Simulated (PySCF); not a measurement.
# BH3F− (SMILES [H][B-]([H])([H])F): BCCD(T)/STO-6G

Aim: the energy change on altering one bond length of BH3F− at BCCD(T)/STO-6G, from 2 runs. 

The calculation is run with PySCF 2.14.0.

8 further runs of the same task are left out: 8 set aside as unsound or not needed.

**1. The structure to begin with**

The species is BH3F− (5 atoms), meant as a singlet with charge -1. As SMILES, `[H][B-]([H])([H])F`. The shape is that of a GFN2-xTB optimisation.

Bond lengths: B1–F2 1.447 Å, B1–H3 1.227 Å, B1–H4 1.228 Å, B1–H5 1.226 Å. Angles: F2–B1–H3 108.4°, F2–B1–H4 108.4°, F2–B1–H5 108.4°, H3–B1–H4 110.5°, H3–B1–H5 110.6°, H4–B1–H5 110.5°.

**2. The energy at BCCD(T)/STO-6G**

calc.py reads:

```python
from pyscf import gto, cc
from pyscf.cc.bccd import bccd_kernel_

mol = gto.M(
    atom='''
B   -0.000350   0.000360  -0.057130
F    0.012500  -0.020940   1.389230
H    1.160070   0.011720  -0.454270
H   -0.590550   1.012650  -0.424140
H   -0.581670  -1.003790  -0.453700
''',
    charge=-1,
    verbose=3,
    max_memory=1860,
    basis='sto-6g',
)

mf = mol.RHF()
mf.conv_tol = 1e-10
mf.kernel()
if not mf.converged:
    mf = mf.newton().run(mf.mo_coeff, mf.mo_occ)

mycc = cc.CCSD(mf, frozen=2).run()
mycc = bccd_kernel_(mycc, diis=True)
e_t = mycc.ccsd_t()
e_tot = mycc.e_tot + e_t
print(f'total energy: {e_tot:.8f} hartree')
```

Launch:

```
$ OMP_NUM_THREADS=1 python calc.py
```

The log of the run:

```text
converged SCF energy = -125.235999913
E(CCSD) = -125.3110400940162  E_corr = -0.07504018101643495
BCCD loop starts.

******** <class 'pyscf.cc.ccsd.CCSD'> ********
CC2 = 0
CCSD nocc = 7, nmo = 11
frozen orbitals 2
max_cycle = 50
direct = 0
conv_tol = 1e-07
conv_tol_normt = 1e-05
diis_space = 6
diis_start_cycle = 0
diis_start_energy_diff = 1e+09
Init E_corr(CCSD) = -0.0746495698554255
cycle = 1  E_corr(CCSD) = -0.0773876942015076  dE = -0.00273812435  norm(t1,t2) = 0.0253916
cycle = 2  E_corr(CCSD) = -0.0765622339047989  dE = 0.000825460297  norm(t1,t2) = 0.00396964
cycle = 3  E_corr(CCSD) = -0.0765345061052376  dE = 2.77277996e-05  norm(t1,t2) = 0.00173072
cycle = 4  E_corr(CCSD) = -0.0764263343481375  dE = 0.000108171757  norm(t1,t2) = 0.000511335
cycle = 5  E_corr(CCSD) = -0.076421850317024  dE = 4.48403111e-06  norm(t1,t2) = 7.33925e-05
cycle = 6  E_corr(CCSD) = -0.0764215118143323  dE = 3.38502692e-07  norm(t1,t2) = 1.96441e-05
cycle = 7  E_corr(CCSD) = -0.0764217168574262  dE = -2.05043094e-07  norm(t1,t2) = 4.74671e-06
cycle = 8  E_corr(CCSD) = -0.0764216761923902  dE = 4.06650359e-08  norm(t1,t2) = 1.11864e-06
CCSD converged
E(CCSD) = -125.3107696124545  E_corr = -0.07642167619239024
BCC iter:    0  E:    -125.310769612454  dE:    2.705e-04  |t1|:    3.621e-03

******** <class 'pyscf.cc.ccsd.CCSD'> ********
CC2 = 0
CCSD nocc = 7, nmo = 11
frozen orbitals 2
max_cycle = 50
direct = 0
conv_tol = 1e-07
conv_tol_normt = 1e-05
diis_space = 6
diis_start_cycle = 0
diis_start_energy_diff = 1e+09
Init E_corr(CCSD) = -0.076235582377347
cycle = 1  E_corr(CCSD) = -0.0759501030841024  dE = 0.000285479293  norm(t1,t2) = 0.0031743
cycle = 2  E_corr(CCSD) = -0.0760423482427372  dE = -9.22451586e-05  norm(t1,t2) = 0.000495593
cycle = 3  E_corr(CCSD) = -0.0760532420062619  dE = -1.08937635e-05  norm(t1,t2) = 0.000183645
cycle = 4  E_corr(CCSD) = -0.0760656214590013  dE = -1.23794527e-05  norm(t1,t2) = 5.08407e-05
cycle = 5  E_corr(CCSD) = -0.0760667975564043  dE = -1.1760974e-06  norm(t1,t2) = 9.54677e-06
cycle = 6  E_corr(CCSD) = -0.0760669118511282  dE = -1.14294724e-07  norm(t1,t2) = 2.3014e-06
cycle = 7  E_corr(CCSD) = -0.0760669097235801  dE = 2.12754808e-09  norm(t1,t2) = 7.95537e-07
CCSD converged
E(CCSD) = -125.3108003382259  E_corr = -0.07606690972358013
BCC iter:    1  E:    -125.310800338226  dE:   -3.073e-05  |t1|:    4.836e-05

******** <class 'pyscf.cc.ccsd.CCSD'> ********
CC2 = 0
CCSD nocc = 7, nmo = 11
frozen orbitals 2
max_cycle = 50
direct = 0
conv_tol = 1e-07
conv_tol_normt = 1e-05
diis_space = 6
diis_start_cycle = 0
diis_start_energy_diff = 1e+09
Init E_corr(CCSD) = -0.0760685578154628
cycle = 1  E_corr(CCSD) = -0.0760716194369463  dE = -3.06162148e-06  norm(t1,t2) = 4.30841e-05
cycle = 2  E_corr(CCSD) = -0.0760707423560333  dE = 8.77080913e-07  norm(t1,t2) = 6.77146e-06
cycle = 3  E_corr(CCSD) = -0.076070552124384  dE = 1.90231649e-07  norm(t1,t2) = 1.63232e-06
cycle = 4  E_corr(CCSD) = -0.0760704480726678  dE = 1.04051716e-07  norm(t1,t2) = 3.91687e-07
cycle = 5  E_corr(CCSD) = -0.076070420835654  dE = 2.72370138e-08  norm(t1,t2) = 1.06929e-07
CCSD converged
E(CCSD) = -125.3107999980688  E_corr = -0.07607042083565396
BCC iter:    2  E:    -125.310799998069  dE:    3.402e-07  |t1|:    2.979e-06
CCSD(T) correction = -0.00121081975973295
total energy: -125.31201082 hartree
```

Run time: 1.4 s. Hardware: 1 thread of Arm Neoverse N1, shared host; peak memory 0.12 GiB.

**3. The distorted shape**

input.xyz reads:

```xyz
5

B     -0.002920     0.004620    -0.346413
F      0.012500    -0.020940     1.389230
H      1.157500     0.015980    -0.743553
H     -0.593120     1.016910    -0.713423
H     -0.584240    -0.999530    -0.742983
```

calc.py reads:

```python
from pyscf import gto, scf, cc
from pyscf.cc.bccd import bccd_kernel_

mol = gto.M(
    atom='input.xyz',
    max_memory=1860,
    charge=-1,
    verbose=3,
    basis='sto-6g',
)

mf = scf.RHF(mol)
mf.conv_tol = 1e-10
mf.kernel()
if not mf.converged:
    mf = mf.newton().run(mf.mo_coeff, mf.mo_occ)

mycc = cc.CCSD(mf, frozen=2).run()
mycc = bccd_kernel_(mycc, diis=True)
e_t = mycc.ccsd_t()
e_final = mycc.e_tot + e_t
print('E(%s) = %.9f' % ('BCCD(T)', e_final))
```

Launch:

```
$ OMP_NUM_THREADS=1 python calc.py
```

The log of the run:

```text
converged SCF energy = -125.185491038311
E(CCSD) = -125.2731654010837  E_corr = -0.08767436277309217
BCCD loop starts.

******** <class 'pyscf.cc.ccsd.CCSD'> ********
CC2 = 0
CCSD nocc = 7, nmo = 11
frozen orbitals 2
max_cycle = 50
direct = 0
conv_tol = 1e-07
conv_tol_normt = 1e-05
diis_space = 6
diis_start_cycle = 0
diis_start_energy_diff = 1e+09
Init E_corr(CCSD) = -0.0864466079714539
cycle = 1  E_corr(CCSD) = -0.0931885471665522  dE = -0.0067419392  norm(t1,t2) = 0.0470143
cycle = 2  E_corr(CCSD) = -0.0915907881580857  dE = 0.00159775901  norm(t1,t2) = 0.00806432
cycle = 3  E_corr(CCSD) = -0.0914987710085661  dE = 9.20171495e-05  norm(t1,t2) = 0.00358962
cycle = 4  E_corr(CCSD) = -0.0912079876016065  dE = 0.000290783407  norm(t1,t2) = 0.00141317
cycle = 5  E_corr(CCSD) = -0.091172683438727  dE = 3.53041629e-05  norm(t1,t2) = 0.000253104
cycle = 6  E_corr(CCSD) = -0.0911639413909574  dE = 8.74204777e-06  norm(t1,t2) = 9.0134e-05
cycle = 7  E_corr(CCSD) = -0.09116200602932  dE = 1.93536164e-06  norm(t1,t2) = 2.88428e-05
cycle = 8  E_corr(CCSD) = -0.0911613370439801  dE = 6.6898534e-07  norm(t1,t2) = 6.72753e-06
cycle = 9  E_corr(CCSD) = -0.0911612827431594  dE = 5.43008208e-08  norm(t1,t2) = 1.59504e-06
CCSD converged
E(CCSD) = -125.272811361356  E_corr = -0.09116128274315938
BCC iter:    0  E:    -125.272811361356  dE:    3.540e-04  |t1|:    8.597e-03

******** <class 'pyscf.cc.ccsd.CCSD'> ********
CC2 = 0
CCSD nocc = 7, nmo = 11
frozen orbitals 2
max_cycle = 50
direct = 0
conv_tol = 1e-07
conv_tol_normt = 1e-05
diis_space = 6
diis_start_cycle = 0
diis_start_energy_diff = 1e+09
Init E_corr(CCSD) = -0.0905971442353942
cycle = 1  E_corr(CCSD) = -0.0897076227452424  dE = 0.00088952149  norm(t1,t2) = 0.00766852
cycle = 2  E_corr(CCSD) = -0.089971573128664  dE = -0.000263950383  norm(t1,t2) = 0.00126296
cycle = 3  E_corr(CCSD) = -0.0900026787470282  dE = -3.11056184e-05  norm(t1,t2) = 0.000549084
cycle = 4  E_corr(CCSD) = -0.0900503142448527  dE = -4.76354978e-05  norm(t1,t2) = 0.000205697
cycle = 5  E_corr(CCSD) = -0.0900558110448406  dE = -5.49679999e-06  norm(t1,t2) = 3.93369e-05
cycle = 6  E_corr(CCSD) = -0.0900567902070151  dE = -9.79162175e-07  norm(t1,t2) = 1.32227e-05
cycle = 7  E_corr(CCSD) = -0.0900569684561318  dE = -1.78249117e-07  norm(t1,t2) = 4.46379e-06
cycle = 8  E_corr(CCSD) = -0.0900570651535709  dE = -9.66974391e-08  norm(t1,t2) = 9.9271e-07
CCSD converged
E(CCSD) = -125.2728752538599  E_corr = -0.0900570651535709
BCC iter:    1  E:    -125.272875253860  dE:   -6.389e-05  |t1|:    1.148e-04

******** <class 'pyscf.cc.ccsd.CCSD'> ********
CC2 = 0
CCSD nocc = 7, nmo = 11
frozen orbitals 2
max_cycle = 50
direct = 0
conv_tol = 1e-07
conv_tol_normt = 1e-05
diis_space = 6
diis_start_cycle = 0
diis_start_energy_diff = 1e+09
Init E_corr(CCSD) = -0.0900606051746378
cycle = 1  E_corr(CCSD) = -0.0900678954702299  dE = -7.29029559e-06  norm(t1,t2) = 0.000103713
cycle = 2  E_corr(CCSD) = -0.0900660649287547  dE = 1.83054148e-06  norm(t1,t2) = 1.65677e-05
cycle = 3  E_corr(CCSD) = -0.0900654770737436  dE = 5.87855011e-07  norm(t1,t2) = 3.89174e-06
cycle = 4  E_corr(CCSD) = -0.0900652668156197  dE = 2.10258124e-07  norm(t1,t2) = 9.12311e-07
cycle = 5  E_corr(CCSD) = -0.0900651949761479  dE = 7.18394719e-08  norm(t1,t2) = 3.14943e-07
CCSD converged
E(CCSD) = -125.2728744292702  E_corr = -0.09006519497614787
BCC iter:    2  E:    -125.272874429270  dE:    8.246e-07  |t1|:    7.790e-06
CCSD(T) correction = -0.00124284592151778
E(BCCD(T)) = -125.274117275
```

It took 1.4 s on 1 thread of Arm Neoverse N1, shared host; peak memory 0.1 GiB.

**4. Outcome**

At BCCD(T)/STO-6G, 2 core orbitals frozen:

| quantity | value |
| --- | --- |
| first shape: total energy | -125.31201 Eh |
| first shape: correlation energy (2 core orbitals frozen) | -76.0 mEh |
| first shape: (T) correction | -1.21 mEh |
| distorted shape: total energy | -125.27412 Eh |
| distorted shape: correlation energy (2 core orbitals frozen) | -88.6 mEh |
| distorted shape: (T) correction | -1.24 mEh |
| energy change with the B1–F2 bond stretched from 1.447 to 1.736 Å | 1.031 eV |

With the B1–F2 bond stretched from 1.447 to 1.736 Å the energy rises by 1.03 eV (24 kcal/mol). The first shape isn't relaxed at this level, so the change isn't measured from a minimum. The minimal basis adds a large error of its own. The triples (first shape) make up 1.6 % of the correlation energy. The triples (distorted shape) make up 1.4 % of the correlation energy.
